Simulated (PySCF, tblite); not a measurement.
# C2H2O: deprotonation

Wanted: deprotonation for C2H2O (`C#CO`).

Programs: tblite 0.8.0 and PySCF 2.14.0, with routines of our own; each step states its level. All values are computed. Atoms count from 0.

## 1. The system as given

5 atoms, charge 0, multiplicity 1; geometry from: start built from the parent or by distance geometry.

## 2. Relaxing the molecule with GFN2-xTB

What the job is given:

```
{"job": {"kind": "relax", "xc": "GFN2-xTB", "basis": "xTB"}, "charge": 0, "multiplicity": 1}
C      1.164400     0.033500    -0.279100
C     -0.077200    -0.030500    -0.170500
O     -1.414800    -0.117800     0.014100
H      2.197300     0.111500    -0.405600
H     -1.852300     0.009000     0.935700
```

The run is started by

```console
> OMP_NUM_THREADS=1 python redox_run.py task.json out
```

The driver reads the jobs from task.json and runs them one after another.

What it wrote:

```text
step      E/eV     max force
  0    -252.09527    5.174
  1    -251.95542   10.654
  2    -252.35301    1.215
  3    -252.40736    0.786
  4    -252.47225    0.481
  5    -252.47863    0.305
  6    -252.48217    0.155
  7    -252.48252    0.111
  8    -252.48353    0.190
  9    -252.48472    0.287
 10    -252.48574    0.236
 11    -252.48615    0.077
 12    -252.48618    0.008
```

The steps of the relaxation: (the energy doesn't fall at every step)

| step | energy from step 0 (eV) | largest force (eV/Å) |
| --- | --- | --- |
| 0 | 0.0000 | 5.1740 |
| 1 | 0.1398 | 10.6538 |
| 2 | -0.2577 | 1.2154 |
| 3 | -0.3121 | 0.7863 |
| 4 | -0.3770 | 0.4807 |
| 5 | -0.3834 | 0.3050 |
| 6 | -0.3869 | 0.1555 |
| 7 | -0.3872 | 0.1107 |
| 8 | -0.3883 | 0.1902 |
| 9 | -0.3895 | 0.2874 |
| 10 | -0.3905 | 0.2359 |
| 11 | -0.3909 | 0.0768 |
| 12 | -0.3909 | 0.0076 |

Distances of close pairs at the start and the end, largest changes first:

| bond | before (Å) | after (Å) | change (Å) |
| --- | --- | --- | --- |
| O2–H4 | 1.028 | 0.964 | -0.064 |
| C0–C1 | 1.248 | 1.196 | -0.052 |
| C1–O2 | 1.353 | 1.304 | -0.049 |
| C0–H3 | 1.044 | 1.045 | +0.002 |

The end geometry stands in the next job.

## 3. Harmonic vibrations with GFN2-xTB

What the job is given:

```
{"job": {"kind": "ir", "xc": "GFN2-xTB", "basis": "xTB"}, "charge": 0, "multiplicity": 1}
C      1.085629     0.042145    -0.250126
C     -0.100944    -0.032790    -0.120860
O     -1.398871    -0.121220    -0.025017
H      2.119182     0.103540    -0.393685
H     -1.687753     0.014030     0.884178
```

What it wrote:

```text
mode    cm-1     km/mol
  1     270.1     26.45
  2     298.8     11.72
  3     592.9     14.70
  4     634.5     29.11
  5    1086.7    140.71
  6    1154.4    148.91
  7    2352.1    200.51
  8    3435.4     26.84
  9    3501.9     21.23
ZPE 79.713  H(298)-E 92.866  G(298)-E 17.638 kJ/mol  S 252.31 J/(mol K)
```

Which atoms move in the most intense modes:

| cm⁻¹ | km/mol | atoms |
| --- | --- | --- |
| 270 | 26.4 | C1 59 %, C0 26 % |
| 593 | 14.7 | H3 80 %, C1 12 % |
| 634 | 29.1 | H3 85 % |
| 1087 | 140.7 | O2 57 %, C0 30 % |
| 1154 | 148.9 | H4 84 % |
| 2352 | 200.5 | C1 61 %, C0 28 % |
| 3435 | 26.8 | H3 86 %, C0 13 % |
| 3502 | 21.2 | H4 94 % |

## 4. Optimising the geometry at PBE0-D3(BJ)/ma-def2-SVP

What the job is given:

```
{"job": {"xc": "PBE0", "basis": "ma-def2-SVP", "d3": "d3bj", "grid": 1, "kind": "geom"}, "charge": 0, "multiplicity": 1}
C      1.085629     0.042145    -0.250126
C     -0.100944    -0.032790    -0.120860
O     -1.398871    -0.121220    -0.025017
H      2.119182     0.103540    -0.393685
H     -1.687753     0.014030     0.884178
```

What it wrote:

```text
step   0  E = -152.25936884  max force = 0.033375
step   1  E = -152.26037307  max force = 0.003919
step   2  E = -152.26038448  max force = 0.000487
step   3  E = -152.26038700  max force = 0.000390
optimisation converged
```

Run time: 4 s. Hardware: 1 thread of Intel Xeon Platinum 8259CL at 2.50GHz, shared host.

Step by step:

| step | energy from step 0 (eV) | largest force component (eV/Å) |
| --- | --- | --- |
| 0 | 0.0000 | 1.7162 |
| 1 | -0.0273 | 0.2015 |
| 2 | -0.0276 | 0.0250 |
| 3 | -0.0277 | 0.0201 |

Distances of close pairs at the start and the end, largest changes first:

| bond | before (Å) | after (Å) | change (Å) |
| --- | --- | --- | --- |
| C0–H3 | 1.045 | 1.072 | +0.027 |
| C0–C1 | 1.196 | 1.210 | +0.014 |
| C1–O2 | 1.304 | 1.300 | -0.004 |
| O2–H4 | 0.964 | 0.966 | +0.002 |

The next job starts from the end point, and lists it.

| at the end point | value |
| --- | --- |
| point group (found at 0.08 Å tolerance) | Cs |
| rotational constants (GHz, main isotopes) | 678.8, 9.740, 9.602 |
| dipole moment (D) | 1.82 |

## 5. Harmonic vibrations (C2H2O): PBE0-D3(BJ)/ma-def2-SVP

What the job is given:

```
{"job": {"xc": "PBE0", "basis": "ma-def2-SVP", "d3": "d3bj", "grid": 2, "kind": "hessian"}, "charge": 0, "multiplicity": 1}
C      1.083307     0.045086    -0.270299
C     -0.113702    -0.035917    -0.114744
O     -1.405919    -0.138936    -0.013666
H      2.145106     0.117168    -0.402444
H     -1.690450     0.018355     0.895886
```

What it wrote:

```text
coarse grid: 4504 points
cycle   1  E = -152.1851798082  dE =  4.460e-01  |g| = 4.720e-01  |ddm| = 3.023e+00
cycle   2  E = -152.1661046493  dE =  1.908e-02  |g| = 5.575e-01  |ddm| = 1.134e+00
cycle   3  E = -152.2278871487  dE = -6.178e-02  |g| = 1.283e-01  |ddm| = 6.231e-01
cycle   4  E = -152.2316230313  dE = -3.736e-03  |g| = 4.882e-02  |ddm| = 1.393e-01
cycle   5  E = -152.2321295060  dE = -5.065e-04  |g| = 1.079e-02  |ddm| = 4.197e-02
cycle   6  E = -152.2321569350  dE = -2.743e-05  |g| = 1.888e-03  |ddm| = 1.385e-02
cycle   7  E = -152.2321578707  dE = -9.356e-07  |g| = 1.285e-04  |ddm| = 3.324e-03
final grid: 44368 points
cycle   8  E = -152.2603915216  dE = -9.169e-06  |g| = 5.034e-03  |ddm| = 4.391e-02
cycle   9  E = -152.2603846994  dE =  6.822e-06  |g| = 7.709e-03  |ddm| = 1.186e-02
cycle  10  E = -152.2603964527  dE = -1.175e-05  |g| = 1.162e-03  |ddm| = 7.027e-03
cycle  11  E = -152.2603967853  dE = -3.325e-07  |g| = 2.421e-04  |ddm| = 1.100e-03
cycle  12  E = -152.2603967982  dE = -1.290e-08  |g| = 5.885e-05  |ddm| = 2.786e-04
cycle  13  E = -152.2603967991  dE = -9.376e-10  |g| = 4.909e-06  |ddm| = 7.242e-05
cycle  14  E = -152.2603967991  dE = -6.821e-12  |g| = 5.861e-07  |ddm| = 7.749e-06
converged SCF energy = -152.2603967991

mode    cm-1
  1     396.7
  2     472.7
  3     584.8
  4     675.7
  5    1129.0
  6    1210.5
  7    2304.2
  8    3497.7
  9    3841.6
ZPE 84.414  H(298)-E 96.660  G(298)-E 23.132 kJ/mol  S 246.61 J/(mol K)
```

Run time: 20 s. Hardware: 1 thread of Intel Xeon Platinum 8259CL at 2.50GHz, shared host; peak memory 0.79 GiB.

Zero-point energy 84.41 kJ/mol (xTB gave 79.71).

## 6. Single point (C2H2O): M06-2X/ma-def2-TZVP

Geometry: PBE0-D3(BJ)/ma-def2-SVP.

What the job is given:

```
{"job": {"kind": "sp", "xc": "M06-2X", "basis": "ma-def2-TZVP", "grid": 3}, "charge": 0, "multiplicity": 1}
C      1.083307     0.045086    -0.270299
C     -0.113702    -0.035917    -0.114744
O     -1.405919    -0.138936    -0.013666
H      2.145106     0.117168    -0.402444
H     -1.690450     0.018355     0.895886
```

What it wrote:

```text
coarse grid: 20488 points
cycle   1  E = -152.5029330510  dE =  5.131e-01  |g| = 4.615e-01  |ddm| = 2.283e+00
cycle   2  E = -152.5089313241  dE = -5.998e-03  |g| = 4.377e-01  |ddm| = 1.116e+00
cycle   3  E = -152.5434216288  dE = -3.449e-02  |g| = 9.472e-02  |ddm| = 4.145e-01
cycle   4  E = -152.5452730990  dE = -1.851e-03  |g| = 4.060e-02  |ddm| = 8.173e-02
cycle   5  E = -152.5456033737  dE = -3.303e-04  |g| = 9.150e-03  |ddm| = 3.651e-02
cycle   6  E = -152.5456191606  dE = -1.579e-05  |g| = 2.351e-03  |ddm| = 1.057e-02
cycle   7  E = -152.5456205356  dE = -1.375e-06  |g| = 3.070e-04  |ddm| = 3.441e-03
final grid: 61936 points
cycle   8  E = -152.5460434649  dE = -4.042e-06  |g| = 9.434e-04  |ddm| = 2.352e-02
cycle   9  E = -152.5460434467  dE =  1.811e-08  |g| = 1.027e-03  |ddm| = 2.036e-03
cycle  10  E = -152.5460436596  dE = -2.129e-07  |g| = 2.140e-04  |ddm| = 6.702e-04
cycle  11  E = -152.5460436677  dE = -8.130e-09  |g| = 1.346e-04  |ddm| = 2.426e-04
cycle  12  E = -152.5460436714  dE = -3.655e-09  |g| = 1.736e-05  |ddm| = 1.257e-04
converged SCF energy = -152.5460436714
```

Wall time 4.3 s (1 thread of Intel Xeon Platinum 8259CL at 2.50GHz, shared host).

## 7. Optimising the geometry with GFN2-xTB

This step treats C2HO−, `C#C[O-]`.

What the job is given:

```
{"job": {"kind": "relax", "xc": "GFN2-xTB", "basis": "xTB"}, "charge": -1, "multiplicity": 1}
C      1.099600     0.039000    -0.275600
C     -0.124400    -0.027300    -0.137800
O     -1.388500    -0.146500    -0.010500
H      2.142600     0.131800    -0.423000
```

What it wrote:

```text
step      E/eV     max force
  0    -243.97896    2.328
  1    -244.03174    1.010
  2    -244.03857    1.312
  3    -244.04076    0.791
  4    -244.04516    0.095
  5    -244.04534    0.074
  6    -244.04589    0.101
  7    -244.04609    0.065
  8    -244.04617    0.041
  9    -244.04626    0.053
 10    -244.04658    0.162
 11    -244.04750    0.462
 12    -244.04881    0.560
 13    -243.94984    1.709
 14    -244.05408    0.785
 15    -244.05744    0.578
 16    -244.02342    1.834
 17    -244.06381    0.276
 18    -244.06622    0.098
 19    -244.06739    0.279
 20    -244.06799    0.078
 21    -244.06812    0.064
 22    -244.06843    0.064
 23    -244.06847    0.054
 24    -244.06850    0.016
 25    -244.06850    0.004
```

The steps of the relaxation: (the energy doesn't fall at every step)

| step | energy from step 0 (eV) | largest force (eV/Å) |
| --- | --- | --- |
| 0 | 0.0000 | 2.3277 |
| 1 | -0.0528 | 1.0098 |
| 2 | -0.0596 | 1.3122 |
| 3 | -0.0618 | 0.7910 |
| 4 | -0.0662 | 0.0953 |
| 5 | -0.0664 | 0.0740 |
| 6 | -0.0669 | 0.1010 |
| 7 | -0.0671 | 0.0655 |
| 8 | -0.0672 | 0.0412 |
| 9 | -0.0673 | 0.0532 |
| 10 | -0.0676 | 0.1622 |
| 11 | -0.0685 | 0.4619 |
| 12 | -0.0699 | 0.5598 |
| 13 | 0.0291 | 1.7092 |
| 14 | -0.0751 | 0.7850 |
| 15 | -0.0785 | 0.5782 |
| 16 | -0.0445 | 1.8340 |
| 17 | -0.0848 | 0.2757 |
| 18 | -0.0873 | 0.0985 |
| 19 | -0.0884 | 0.2787 |
| 20 | -0.0890 | 0.0783 |
| 21 | -0.0892 | 0.0644 |
| 22 | -0.0895 | 0.0635 |
| 23 | -0.0895 | 0.0543 |
| 24 | -0.0895 | 0.0162 |
| 25 | -0.0895 | 0.0040 |

Close pairs (by a distance rule), those that changed most:

| bond | before (Å) | after (Å) | change (Å) |
| --- | --- | --- | --- |
| C1–O2 | 1.276 | 1.237 | -0.039 |
| C0–C1 | 1.234 | 1.224 | -0.010 |
| C0–H3 | 1.057 | 1.060 | +0.003 |

The next job starts from the end point, and lists it.

## 8. Vibrational analysis with GFN2-xTB

What the job is given:

```
{"job": {"kind": "ir", "xc": "GFN2-xTB", "basis": "xTB"}, "charge": -1, "multiplicity": 1}
C      1.108974    -0.084325    -0.138984
C     -0.111595    -0.008272    -0.186685
O     -1.334385    -0.115209    -0.029404
H      2.066266     0.204753    -0.491787
```

What it wrote:

```text
mode    cm-1     km/mol
  1     395.3     61.50
  2     555.8      8.06
  3     570.0     31.04
  4    1258.2    120.37
  5    2299.4    897.07
  6    3210.8     87.68
ZPE 49.582  H(298)-E 61.311  G(298)-E -9.895 kJ/mol  S 238.83 J/(mol K)
```

The strongest bands and the atoms that carry them (share of the mass-weighted mode):

| cm⁻¹ | km/mol | atoms |
| --- | --- | --- |
| 395 | 61.5 | C1 50 %, C0 26 %, H3 16 % |
| 556 | 8.1 | H3 50 %, C1 38 %, O2 11 % |
| 570 | 31.0 | H3 70 %, C1 19 % |
| 1258 | 120.4 | O2 54 %, C0 37 % |
| 2299 | 897.1 | C1 66 %, C0 21 % |
| 3211 | 87.7 | H3 87 %, C0 12 % |

## 9. Optimising the geometry at PBE0-D3(BJ)/ma-def2-SVP

This step treats C₂HO−, `C#C[O-]`.

What the job is given:

```
{"job": {"xc": "PBE0", "basis": "ma-def2-SVP", "d3": "d3bj", "grid": 1, "kind": "geom"}, "charge": -1, "multiplicity": 1}
C      1.108974    -0.084325    -0.138984
C     -0.111595    -0.008272    -0.186685
O     -1.334385    -0.115209    -0.029404
H      2.066266     0.204753    -0.491787
```

What it wrote:

```text
step   0  E = -151.72217737  max force = 0.083454
step   1  E = -151.72114196  max force = 0.025386
step   2  E = -151.72582233  max force = 0.008104
step   3  E = -151.72647371  max force = 0.001307
step   4  E = -151.72637991  max force = 0.003600
step   5  E = -151.72648629  max force = 0.001281
step   6  E = -151.72651275  max force = 0.001280
step   7  E = -151.72653991  max force = 0.000780
step   8  E = -151.72656941  max force = 0.000559
step   9  E = -151.72657816  max force = 0.000655
step  10  E = -151.72658044  max force = 0.000088
optimisation converged
```

Run time: 8.6 s. Hardware: 1 thread of Intel Xeon Platinum 8259CL at 2.50GHz, shared host.

Relaxation path: (the energy doesn't fall at every step)

| step | energy from step 0 (eV) | largest force component (eV/Å) |
| --- | --- | --- |
| 0 | 0.0000 | 4.2914 |
| 1 | 0.0282 | 1.3054 |
| 2 | -0.0992 | 0.4167 |
| 3 | -0.1169 | 0.0672 |
| 4 | -0.1144 | 0.1851 |
| 5 | -0.1173 | 0.0659 |
| 6 | -0.1180 | 0.0658 |
| 7 | -0.1187 | 0.0401 |
| 8 | -0.1195 | 0.0287 |
| 9 | -0.1198 | 0.0337 |
| 10 | -0.1198 | 0.0045 |

Close pairs (by a distance rule), those that changed most:

| bond | before (Å) | after (Å) | change (Å) |
| --- | --- | --- | --- |
| C0–C1 | 1.224 | 1.259 | +0.035 |
| C1–O2 | 1.237 | 1.220 | -0.017 |
| C0–H3 | 1.060 | 1.076 | +0.015 |

The final coordinates are the input of the step that follows.

| at the end point | value |
| --- | --- |
| rotational constants (GHz, main isotopes) | 2437.7, 10.605, 10.559 |

## 10. Harmonic vibrations (C2HO−, C#C[O-]): PBE0-D3(BJ)/ma-def2-SVP

What the job is given:

```
{"job": {"xc": "PBE0", "basis": "ma-def2-SVP", "d3": "d3bj", "grid": 2, "kind": "hessian"}, "charge": -1, "multiplicity": 1}
C      1.095701    -0.167608    -0.040942
C     -0.138421     0.005920    -0.220904
O     -1.351403     0.097176    -0.319925
H      2.122316     0.064039    -0.264154
```

What it wrote:

```text
coarse grid: 3880 points
cycle   1  E = -151.5842195331  dE =  3.628e-01  |g| = 6.832e-01  |ddm| = 2.848e+00
cycle   2  E = -151.3440598069  dE =  2.402e-01  |g| = 1.277e+00  |ddm| = 4.327e+00
cycle   3  E = -151.6780925290  dE = -3.340e-01  |g| = 2.718e-01  |ddm| = 3.715e+00
cycle   4  E = -151.6959941047  dE = -1.790e-02  |g| = 7.567e-02  |ddm| = 3.397e-01
cycle   5  E = -151.6972549255  dE = -1.261e-03  |g| = 2.871e-02  |ddm| = 2.085e-01
cycle   6  E = -151.6974766562  dE = -2.217e-04  |g| = 4.232e-03  |ddm| = 5.671e-02
cycle   7  E = -151.6974815431  dE = -4.887e-06  |g| = 4.694e-04  |ddm| = 1.077e-02
final grid: 39000 points
cycle   8  E = -151.7265786716  dE =  5.409e-06  |g| = 9.119e-03  |ddm| = 5.204e-02
cycle   9  E = -151.7265074512  dE =  7.122e-05  |g| = 2.029e-02  |ddm| = 2.390e-02
cycle  10  E = -151.7265947502  dE = -8.730e-05  |g| = 1.708e-03  |ddm| = 1.746e-02
cycle  11  E = -151.7265955722  dE = -8.220e-07  |g| = 1.792e-04  |ddm| = 3.451e-03
cycle  12  E = -151.7265955782  dE = -6.020e-09  |g| = 6.734e-05  |ddm| = 4.702e-04
cycle  13  E = -151.7265955795  dE = -1.306e-09  |g| = 1.071e-05  |ddm| = 2.268e-04
cycle  14  E = -151.7265955796  dE = -3.769e-11  |g| = 1.032e-06  |ddm| = 6.223e-05
converged SCF energy = -151.7265955796

mode    cm-1
  1     278.8
  2     589.8
  3     590.8
  4    1275.0
  5    2151.5
  6    3441.5
ZPE 49.809  H(298)-E 61.801  G(298)-E -9.696 kJ/mol  S 239.80 J/(mol K)
```

Wall time 14 s (1 thread of Intel Xeon Platinum 8259CL at 2.50GHz, shared host); peak memory 0.82 GiB.

Zero-point energy 49.81 kJ/mol (xTB gave 49.58).

[end of part 1 of 3]
